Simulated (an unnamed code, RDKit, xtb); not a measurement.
# C3H5NOS: ranking a sample of isomers, part 2 of 2

Which of a sample of isomers of C3H5NOS is the most stable in the gas at 298.15 K, and what are its properties? The sample is small against all isomers, and the most stable one of this formula need not be in it.

xtb, the unnamed code and PySCF; isolated molecules.

## Step 7: Harmonic analysis of the finalists

The lowest few go on as finalists. In this search the thermal terms come from GFN2-xTB at its own nearest minimum. The first, c847a:

The input, start.xyz:

```xyz
11
c847a
C      0.128958    -3.107198     1.212738
C      0.357562    -0.928458     0.438150
C      1.656115    -0.150305     0.301394
N      0.422110    -1.894829     1.446252
O     -0.661925    -0.665115    -0.161719
S      1.782330     0.764674    -1.260008
H     -0.131560    -3.479326     0.203723
H      0.128596    -3.831575     2.040620
H      1.717537     0.520263     1.178122
H      2.513521    -0.837304     0.380589
H      0.447937     0.980250    -1.341743
```

The run is started by

```sh
xtb start.xyz --gfn 2 --ohess tight
```

The log of the run (excerpt; [...] marks lines left out):

```text
* xtb version 6.7.1
[...]
          :  # basis functions                  35          :
[...]
          :  # electrons                        34          :
[...]
          :  Hamiltonian                  GFN2-xTB          :
[...]
          :  net charge                          0          :
          :  unpaired electrons                  0          :
[...]
   *** convergence criteria satisfied after 12 iterations ***
[...]
   *** GEOMETRY OPTIMIZATION CONVERGED AFTER 22 ITERATIONS ***
[...]
   *** convergence criteria satisfied after 3 iterations ***
[...]
         ::                     SUMMARY                     ::
         :::::::::::::::::::::::::::::::::::::::::::::::::::::
         :: total energy             -19.162393425476 Eh    ::
         :: gradient norm              0.000243975680 Eh/a0 ::
         :: HOMO-LUMO gap              1.882322310565 eV    ::
         ::.................................................::
         :: SCC energy               -19.371255808711 Eh    ::
         :: -> isotropic ES            0.036919973036 Eh    ::
         :: -> anisotropic ES         -0.000047895023 Eh    ::
         :: -> anisotropic XC          0.014417788504 Eh    ::
         :: -> dispersion             -0.006911047119 Eh    ::
         :: repulsion energy           0.208862383234 Eh    ::
         :: add. restraining           0.000000000000 Eh    ::
         :: total charge              -0.000000000000 e     ::
         :::::::::::::::::::::::::::::::::::::::::::::::::::::
[...]
        17        2.0000           -0.3706103             -10.0848 (HOMO)
        18                         -0.3014363              -8.2025 (LUMO)
[...]
molecular dipole:
                 x           y           z       tot (Debye)
 q only:        0.341      -1.201       0.837
   full:        0.316      -1.636       1.006       4.948
molecular quadrupole (traceless):
[...]
          | TOTAL ENERGY              -19.162393425476 Eh   |
          | TOTAL ENTHALPY            -19.080123365668 Eh   |
          | TOTAL FREE ENERGY         -19.120166324309 Eh   |
          | GRADIENT NORM               0.000243910848 Eh/α |
[...]
```

## Step 8: Zero-point energy and free-energy terms

As xtb prints them, at 298.15 K, with its own treatment of low modes:

| label | SMILES | spin | lowest mode (cm⁻¹) | zero-point (kcal/mol) | G − E (kcal/mol) |
| --- | --- | --- | --- | --- | --- |
| c847a | C=NC(=O)CS | singlet | 31 | 46.4 | 26.5 |
| c953a | C=N/C(O)=C/S | singlet | 82 | 46.2 | 26.2 |
| c542b | C=N/C(O)=C\S | singlet | 140 | 46.5 | 27.1 |

## Step 9: Last filter: a higher level

Each finalist gets a single point at CCSD(T)/def2-SVP + MP2/def2-TZVPP - MP2/def2-SVP.

c847a, CCSD(T)/def2-SVP:

The input, input.yaml:

```yaml
crystal:
  periodic: [false, false, false]
  atoms:
    - {symbol: C, position_ang: [0.128958, -3.107198, 1.212738]}
    - {symbol: C, position_ang: [0.357562, -0.928458, 0.438150]}
    - {symbol: C, position_ang: [1.656115, -0.150305, 0.301394]}
    - {symbol: N, position_ang: [0.422110, -1.894829, 1.446252]}
    - {symbol: O, position_ang: [-0.661925, -0.665115, -0.161719]}
    - {symbol: S, position_ang: [1.782330, 0.764674, -1.260008]}
    - {symbol: H, position_ang: [-0.131560, -3.479326, 0.203723]}
    - {symbol: H, position_ang: [0.128596, -3.831575, 2.040620]}
    - {symbol: H, position_ang: [1.717537, 0.520263, 1.178122]}
    - {symbol: H, position_ang: [2.513521, -0.837304, 0.380589]}
    - {symbol: H, position_ang: [0.447937, 0.980250, -1.341743]}
basis:
  gaussian:
    orbitals: def2-SVP
correlation:
  method: ccsd_t
  frozen_orbitals: {"N": 1, H: 0, C: 1, O: 1, S: 5}
```

The run is started by

```sh
dft run input.yaml --threads 2 --pin off --max-ram 5220MiB --events-out events.jsonl --progress --plain --runs-dir runs
```

The log of the run (excerpt; [...] marks lines left out):

```text
Warning: RAYON_NUM_THREADS=2 ignored (pool sized by the plan → 2); use --threads N
Functional definition: HF
  name "HF"
[...]
1130 factors; integrals over basis functions are off by at most 1.5e-3 eV
[...]
mean field -17497.31232199 eV, -643.0143677290 hartree, gradient 2.8e-6 eV, S^2 0.000000; 0 other end points of the search recorded, 0 dependent functions left out
10 core orbitals not correlated: weight in the atoms' cores, before any rotation towards them, 1.000 or more for the frozen orbitals, at most 0.000 for the correlated occupied ones
reference -17497.31232199 eV, -643.0143677290 hartree; 17, 17 occupied and 86, 86 virtual orbitals, 1130 factors
second order -23.69122988 eV of doubles, -0.00000000 eV of singles
cycle   1  -24.08323436 eV  change   -3.9e-1 eV  update   1.3e-1
[...]
cycle  11  -24.98727106 eV  change    2.4e-5 eV  update   3.1e-5
perturbative correction -0.89932987 eV, -0.0330497633 hartree
Total energy: -17523.19892293 eV, -643.9656827667 hartree
```

It took 30 s on 2 threads of Intel Xeon at 2.50GHz (Skylake/Cascade Lake), shared host; peak memory 0.6 GiB.

## Step 10: c847a at MP2/def2-TZVPP

input.yaml: that of step 9 with these lines changed.

```diff
@@ -1 +1,4 @@
+basis:
+  gaussian:
+    orbitals: def2-TZVPP
 crystal:
@@ -14,7 +17,4 @@
     - {symbol: H, position_ang: [0.447937, 0.980250, -1.341743]}
-basis:
-  gaussian:
-    orbitals: def2-SVP
 correlation:
-  method: ccsd_t
+  method: mp2
   frozen_orbitals: {"N": 1, H: 0, C: 1, O: 1, S: 5}
```

The run is started by

```sh
dft run input.yaml --threads 2 --pin off --max-ram 5220MiB --events-out events.jsonl --progress --plain --runs-dir runs
```

The log of the run:

```text
Warning: RAYON_NUM_THREADS=2 ignored (pool sized by the plan → 2); use --threads N
[... 2 set-up lines as earlier in the session ...]
  exchange = exact_x
  correlation = 0
1610 factors; integrals over basis functions are off by at most 1.1e-3 eV
mean field evaluation 1: about -17504.3784 eV, gradient 4.1e1 eV
mean field evaluation 2: about -17504.7323 eV, gradient 4.2e1 eV
mean field evaluation 4: about -17508.7590 eV, gradient 5.4e0 eV
mean field evaluation 8: about -17508.8735 eV, gradient 7.2e-1 eV
mean field evaluation 16: about -17508.8768 eV, gradient 5.9e-6 eV
mean field -17508.87675135 eV, -643.4393526693 hartree, gradient 5.9e-6 eV, S^2 0.000000; 0 other end points of the search recorded, 0 dependent functions left out
10 core orbitals not correlated: weight in the atoms' cores, before any rotation towards them, 1.000 or more for the frozen orbitals, at most 0.000 for the correlated occupied ones
reference -17508.87675135 eV, -643.4393526693 hartree; 17, 17 occupied and 240, 240 virtual orbitals, 1610 factors
second order -29.54012052 eV of doubles, -0.00000000 eV of singles
Total energy: -17538.41687187 eV, -644.5249320753 hartree
```

Run time: 23 s. Hardware: 2 threads of Intel Xeon at 2.50GHz (Skylake/Cascade Lake), shared host; peak memory 0.7 GiB.

## Step 11: c953a at CCSD(T)/def2-SVP

The input, input.yaml:

```yaml
crystal:
  periodic: [false, false, false]
  atoms:
    - {symbol: C, position_ang: [-1.219284, -0.668629, 3.295202]}
    - {symbol: C, position_ang: [-0.520882, 0.942216, 1.812167]}
    - {symbol: C, position_ang: [0.389725, 1.908860, 1.505705]}
    - {symbol: "N", position_ang: [-0.364495, 0.233799, 2.992462]}
    - {symbol: O, position_ang: [-1.568151, 0.630796, 1.027358]}
    - {symbol: S, position_ang: [0.150033, 2.922811, 0.079688]}
    - {symbol: H, position_ang: [-2.093172, -0.919893, 2.669530]}
    - {symbol: H, position_ang: [-1.077229, -1.225550, 4.231902]}
    - {symbol: H, position_ang: [-1.508425, 1.213420, 0.242727]}
    - {symbol: H, position_ang: [1.206902, 2.102986, 2.202792]}
    - {symbol: H, position_ang: [1.137600, 2.419906, -0.705381]}
basis:
  gaussian: {orbitals: def2-SVP}
total_charge: 0
correlation: {method: ccsd_t, frozen_orbitals: {"N": 1, H: 0, C: 1, O: 1, S: 5}}
```

The run is started by

```sh
dft run input.yaml --threads 2 --pin off --max-ram 5220MiB --events-out events.jsonl --progress --plain --runs-dir runs
```

The log of the run (excerpt; [...] marks lines left out):

```text
Warning: RAYON_NUM_THREADS=2 ignored (pool sized by the plan → 2); use --threads N
[... 2 set-up lines as earlier in the session ...]
[...]
1133 factors; integrals over basis functions are off by at most 1.3e-3 eV
[...]
mean field -17496.79792829 eV, -642.9954641090 hartree, gradient 1.4e-6 eV, S^2 0.000000; 0 other end points of the search recorded, 0 dependent functions left out; unrestricted orbitals would lower it
10 core orbitals not correlated: weight in the atoms' cores, before any rotation towards them, 1.000 or more for the frozen orbitals, at most 0.000 for the correlated occupied ones
reference -17496.79792829 eV, -642.9954641090 hartree; 17, 17 occupied and 86, 86 virtual orbitals, 1133 factors
second order -23.71055308 eV of doubles, -0.00000000 eV of singles
cycle   1  -24.15445643 eV  change   -4.4e-1 eV  update   1.2e-1
[...]
cycle  10  -25.00593627 eV  change   -1.5e-6 eV  update   3.4e-5
perturbative correction -0.91585051 eV, -0.0336568855 hartree
Total energy: -17522.71971507 eV, -643.9480722027 hartree
```

Wall time 31 s (2 threads of Intel Xeon at 2.50GHz (Skylake/Cascade Lake), shared host); peak memory 0.61 GiB.

For c953a, c542b the log finds that unrestricted Hartree-Fock orbitals lie lower, a sign to watch the closed-shell reference there.

## Step 12: Free energies and the winner

Energies in kcal/mol from c847a; G adds the thermal terms to the CCSD(T)/def2-SVP + MP2/def2-TZVPP - MP2/def2-SVP energy. The columns left of the relaxed level are at the tight-binding geometries.

| label | SMILES | spin | GFN2-xTB | HF/STO-3G | r2SCAN-D4/def2-SVP | r2SCAN-D4/def2-SVP, relaxed | HF/def2-SVP | MP2/def2-SVP | CCSD(T)/def2-SVP + MP2/def2-TZVPP - MP2/def2-SVP | G | share at equilibrium | T1 |
| --- | --- | --- | --- | --- | --- | --- | --- | --- | --- | --- | --- | --- |
| c847a | C=NC(=O)CS | singlet | 0.0 | 0.0 | 0.0 | 0.0 | 0.0 | 0.0 | 0.0 | 0.0 | 100.0 % | 0.015 |
| c953a | C=N/C(O)=C/S | singlet | 7.6 | 7.7 | 8.6 | 7.6 | 11.9 | 11.4 | 7.7 | 7.5 | < 0.1 % | 0.014 |
| c542b | C=N/C(O)=C\S | singlet | 5.1 | 7.1 | 8.4 | 9.6 | 17.4 | 14.9 | 11.4 | 12.0 | < 0.1 % | 0.015 |

Lowest found: c847a, `C=NC(=O)CS`, a singlet. Bond lengths: C2–C3 1.520 Å, C1–N4 1.269 Å, C2–N4 1.398 Å, C2–O5 1.212 Å, C3–S6 1.814 Å, C1–H7 1.107 Å, C1–H8 1.100 Å, C3–H9 1.105 Å, C3–H10 1.102 Å, S6–H11 1.354 Å. Some angles: C2–C3–S6 113.3°, C3–C2–N4 112.3°, C3–C2–O5 124.3°, N4–C2–O5 123.1°, C1–N4–C2 121.1°, C2–C3–H9 106.7°, C2–C3–H10 109.8°, S6–C3–H9 111.9°, S6–C3–H10 108.8°, N4–C1–H7 122.9°.

```xyz
11

C     0.1290   -3.1072    1.2127
C     0.3576   -0.9285    0.4381
C     1.6561   -0.1503    0.3014
N     0.4221   -1.8948    1.4463
O    -0.6619   -0.6651   -0.1617
S     1.7823    0.7647   -1.2600
H    -0.1316   -3.4793    0.2037
H     0.1286   -3.8316    2.0406
H     1.7175    0.5203    1.1781
H     2.5135   -0.8373    0.3806
H     0.4479    0.9802   -1.3417
```

## Step 13: Outcome

The summary covers parts 1 to 2.

```
                                 quantity                                                                                                                value
                   lowest structure found                                                                                                  C=NC(=O)CS, singlet
                            next finalist                                                                      C=N/C(O)=C/S, singlet, 7.5 kcal/mol higher in G
share at equilibrium, among the finalists                                                                                                              100.0 %
                                   funnel  8 starts, 8 minima at GFN2-xTB from these starts (10 with those found later), 8 screening runs, 3 relaxed, 3 ranked
```

**Reading.** The lowest structure found is `C=NC(=O)CS`. Among the finalists first place is clear (7.5 kcal/mol); structures outside the list aren't covered. GFN2-xTB, HF/STO-3G, r2SCAN-D4/def2-SVP, r2SCAN-D4/def2-SVP, relaxed, HF/def2-SVP and MP2/def2-SVP already put its bonding pattern lowest among the structures in one piece. 2 minima inside the window were never screened. Lowest found is not proven lowest: the search is finite, and each finalist counts with one conformer. Only 3 drawn patterns were tried, so whole families of isomers are missing, and the result ranks this sample alone. The lowest isomer need not be the one that is made and kept in a bottle, which depends on barriers.
